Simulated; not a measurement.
Total energies of C6 from the program at PBE-D4/def2-TZVPD, gas phase (1 Eh = 27.2114 eV = 2625.5 kJ/mol). The reference geometry is relaxed at PBE0-D4/def2-SVP.

| atom | x (Å) | y (Å) | z (Å) |
| --- | --- | --- | --- |
| C1 | 0.999 | -0.671 | -0.854 |
| C2 | 0.083 | 0.266 | -1.057 |
| C3 | -0.740 | 0.497 | 0.632 |
| C4 | -0.112 | -0.360 | 1.426 |
| C5 | -0.887 | 1.030 | -0.573 |
| C6 | 0.657 | -0.763 | 0.424 |

```
                state                      geometry  energy (Eh)
     charge 0 singlet                     reference   -228.07620
    charge -1 doublet                     reference   -228.16209
    charge -1 doublet  relaxed at PBE0-D4/def2-SVPD   -228.16960
free C atom (triplet)                             –    -37.79605
```

(1) Work out the vertical electron affinity, to the doublet.

(2) How much does the charge -1 doublet relax, and what is the adiabatic electron affinity?

(3) What is the binding energy per atom against free atoms?

(1) E(charge 0 singlet) − E(charge -1 doublet) = -228.07620 − (-228.16209) = 0.08589 Eh = 2.34 eV.

(2) Relaxation: -228.16209 − (-228.16960) = 0.00751 Eh = 0.20 eV. Adiabatic electron affinity: 0.09340 Eh = 2.54 eV, without zero-point energy. 

(3) Atoms: 6 × (-37.79605) = -226.77630 Eh. Binding: -226.77630 − (-228.07620) = 1.29990 Eh = 35.37 eV, or 5.90 eV for each of 6 atoms (no zero-point energy, no counterpoise term).

At PBE-D4/def2-TZVPD the highest occupied level of the charge -1 doublet lies above zero (up to 0.59 eV). By energy differences its removal costs 2.34 eV (vertical, to the charge 0 singlet, at PBE-D4/def2-TZVPD); a positive level beside a positive removal energy at the same level points to self-interaction error. At PBE-D4/def2-TZVPD the highest occupied level of the relaxed charge -1 doublet lies above zero (up to 0.24 eV). By energy differences its removal costs 2.54 eV (each at its own geometry, to the charge 0 singlet, at PBE-D4/def2-TZVPD); the vertical value is larger still, so the positive level points to self-interaction error. 

The structure comes from a short search, and lower isomers may exist.

Time and hardware: 3 timed runs behind this (PBE-D4/def2-TZVPD single point; inputs of 6 atoms) took 3.2 to 5.5 s of wall time each, on 2 threads of Arm Neoverse V1. Launch command: `dft run in.yaml --threads 2 --pin off --events-out ev --progress --plain --max-ram 4352MiB`. The hosts were shared, and the program was a development build.
